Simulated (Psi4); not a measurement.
# CH4Si (SMILES C[SiH]): B3PW91-D3(BJ)/cc-pVDZ-F12 (dipole perturbation λ (added as +λ·μ, a field of −λ) (0, 0, 0.01) a.u.)

Aim: the electrostatic solvation energy at fixed shape (ddPCM, chlorobenzene) of CH4Si at B3PW91-D3(BJ)/cc-pVDZ-F12 (dipole perturbation λ (added as +λ·μ, a field of −λ) (0, 0, 0.01) a.u.), from 2 runs. 

Program for the calculation: Psi4 1.11.

1 further run of the same task is left out (set aside as unsound or not needed).

## 1. The molecule

CH4Si has 6 atoms, charge 0, and is taken as a singlet. As SMILES, `C[SiH]`. The coordinates come from a PBE0-D4/def2-TZVP relaxation.

Bond lengths: C1–Si2 1.892 Å, C1–H3 1.098 Å, C1–H4 1.091 Å, C1–H5 1.098 Å, Si2–H6 1.531 Å. Angles: C1–Si2–H6 94.2°, Si2–C1–H3 109.7°, Si2–C1–H4 113.8°, Si2–C1–H5 109.5°, H3–C1–H4 109.0°, H3–C1–H5 105.5°, H4–C1–H5 109.0°.

## 2. The energy in a field at B3PW91-D3(BJ)/cc-pVDZ-F12 (dipole perturbation λ (added as +λ·μ, a field of −λ) (0, 0, 0.01) a.u.)

Contents of ch4si.in:

```
memory 1600 MB

molecule m {
  0 1
  C     -0.093500    -0.366000    -0.370300
  Si     0.917300     0.209800     1.122300
  H     -1.156900    -0.410100    -0.102200
  H      0.215000    -1.335600    -0.763000
  H     -0.024000     0.382000    -1.170800
  H      0.142200     1.520000     1.284000
  symmetry c1
  no_reorient
  no_com
}

set {
  basis cc-pVDZ-F12
  scf_type pk
  perturb_h true
  perturb_with dipole
  perturb_dipole [0.0, 0.0, 0.01]
}

result, w = energy("b3pw91-d3bj2b", return_wfn=True)
```

Command:

```bash
$ psi4 -n 1 ch4si.in ch4si.out
```

ch4si.out:

```text
[...]
  Running in c1 symmetry.
[...]
  Nuclear repulsion =   48.844414530946288
[...]
  Multiplicity = 1
[...]
  Nalpha       = 12
  Nbeta        = 12
[...]
    Number of basis functions: 105
[...]
   @RKS iter   1:  -329.63805367251933   -2.79928e-01   7.52392e-03 DIIS/ADIIS
[...]
   @RKS iter   8:  -329.93365880031666   -3.58965e-08   6.84537e-07 DIIS
[...]
    Orbital Energies [Eh]
    ---------------------
    Doubly Occupied:
       1A    -66.110906     2A    -10.155178     3A     -5.300894
       4A     -3.660570     5A     -3.652108     6A     -3.649039
       7A     -0.710265     8A     -0.492250     9A     -0.417034
      10A     -0.412237    11A     -0.328251    12A     -0.245822
[...]
  @RKS Final Energy:  -329.93365880031666
   => Energetics <=
    Nuclear Repulsion Energy =             48.8444145309462883
    One-Electron Energy =                -551.3992153777369367
    Two-Electron Energy =                 194.9782605199669945
    DFT Exchange-Correlation Energy =     -22.3513687774001895
    Empirical Dispersion Energy =          -0.0057496960927839
    VV10 Nonlocal Energy =                  0.0000000000000000
    Total Energy =                       -329.9336588003166071
[...]
 Multipole Moments:
 ------------------------------------------------------------------------------------
     Multipole            Electronic (a.u.)      Nuclear  (a.u.)        Total (a.u.)
 ------------------------------------------------------------------------------------
 L = 1.  Multiply by 2.5417464519 to convert [e a0] to [Debye]
 Dipole X            :        -22.0046054           21.6515371           -0.3530683
 Dipole Y            :         -1.7960648            1.6960292           -0.1000356
 Dipole Z            :        -24.9105024           24.0720873           -0.8384151
 Magnitude           :                                                    0.9152072
[...]
```

Wall time 16 s (1 thread of Intel Xeon Platinum 8259CL at 2.50GHz (Skylake/Cascade Lake), shared host); peak memory 0.83 GiB.

## 3. The energy in a field at B3PW91-D3(BJ)/cc-pVDZ-F12 (ddPCM chlorobenzene, dipole perturbation λ (added as +λ·μ, a field of −λ) (0, 0, 0.01) a.u.)

Contents of ch4si.py:

```python
import psi4

psi4.set_memory('1600 MB')
psi4.set_num_threads(1)
psi4.core.set_output_file('run.log', False)

m = psi4.geometry("""
0 1
C     -0.17668939    -0.69163976    -0.69976558
Si     1.73344577     0.39646454     2.12083963
H     -2.18622415    -0.77497668    -0.19313001
H      0.40629112    -2.52391821    -1.44186103
H     -0.04535343     0.72187538    -2.21249135
H      0.26871905     2.87238371     2.42640834
units bohr
symmetry c1
no_reorient
no_com
""")

options = {'basis': 'cc-pVDZ-F12', 'scf_type': 'pk', 'perturb_h': True, 'perturb_with': 'dipole', 'perturb_dipole': [0.0, 0.0, 0.01], 'ddx': True, 'ddx_model': 'pcm', 'ddx_solvent': 'chlorobenzene', 'ddx_radii_set': 'uff'}
psi4.set_options(options)

result, w = psi4.energy("B3PW91-D3BJ", molecule=m, return_wfn=True)
print(f'total energy {result:.8f} hartree = {result * 27.211386:.5f} eV')
```

Command:

```bash
$ python ch4si.py
```

run.log:

```text
[...]
  Running in c1 symmetry.
[...]
  Nuclear repulsion =   48.844414603884360
[...]
  Multiplicity = 1
[...]
  Nalpha       = 12
  Nbeta        = 12
[...]
    Number of basis functions: 105
[...]
   @RKS iter   1:  -329.63942239715584   -2.85949e-01   7.52115e-03 DIIS/ADIIS
[...]
   @RKS iter  10:  -329.93812488064742   -1.06764e-07   6.61712e-07 DIIS
[...]
    Orbital Energies [Eh]
    ---------------------
    Doubly Occupied:
       1A    -66.115699     2A    -10.151215     3A     -5.305447
       4A     -3.665211     5A     -3.656720     6A     -3.653578
       7A     -0.705438     8A     -0.493492     9A     -0.411903
      10A     -0.405752    11A     -0.328569    12A     -0.251932
[...]
  @RKS Final Energy:  -329.93812488064742
   => Energetics <=
    Nuclear Repulsion Energy =             48.8444146038843598
    One-Electron Energy =                -551.3137626533506364
    Two-Electron Energy =                 194.8894651837447043
    DFT Exchange-Correlation Energy =     -22.3471443292841485
    Empirical Dispersion Energy =          -0.0057496960950003
    VV10 Nonlocal Energy =                  0.0000000000000000
    DD Solvation Energy =                 -0.0053479895466997
    Total Energy =                       -329.9381248806473650
[...]
 Multipole Moments:
 ------------------------------------------------------------------------------------
     Multipole            Electronic (a.u.)      Nuclear  (a.u.)        Total (a.u.)
 ------------------------------------------------------------------------------------
 L = 1.  Multiply by 2.5417464519 to convert [e a0] to [Debye]
 Dipole X            :        -22.1214507           21.6515370           -0.4699137
 Dipole Y            :         -1.8131410            1.6960292           -0.1171118
 Dipole Z            :        -25.1518589           24.0720873           -1.0797716
 Magnitude           :                                                    1.1834022
[...]
```

On the terminal:

```text
total energy -329.93812488 hartree = -8978.07367 eV
```

It took 32 s on 1 thread of Intel Xeon Platinum 8259CL at 2.50GHz (Skylake/Cascade Lake), shared host; peak memory 0.84 GiB.

## 4. Summary of results

Level: B3PW91-D3(BJ)/cc-pVDZ-F12 (dipole perturbation λ (added as +λ·μ, a field of −λ) (0, 0, 0.01) a.u.).

| quantity | value |
| --- | --- |
| gas phase: total energy | -329.93366 Eh |
| gas phase: dipole moment | 2.33 D |
| gas phase: HOMO–LUMO gap | 3.41 eV |
| gas phase: dispersion energy | -15.10 kJ/mol |
| ddPCM, chlorobenzene: total energy | -329.93812 Eh |
| ddPCM, chlorobenzene: dipole moment | 3.01 D |
| ddPCM, chlorobenzene: HOMO–LUMO gap | 3.61 eV |
| ddPCM, chlorobenzene: dispersion energy | -15.10 kJ/mol |
| ddPCM, chlorobenzene: solvent term in the energy | -14.0 kJ/mol |
| energy change from gas to solvent at fixed shape | -0.122 eV |

In words: The solvent model (ddPCM, chlorobenzene) lowers the energy by 0.12 eV (−11.7 kJ/mol) at the same shape. It holds the electrostatic part alone, without cavity or dispersion terms.
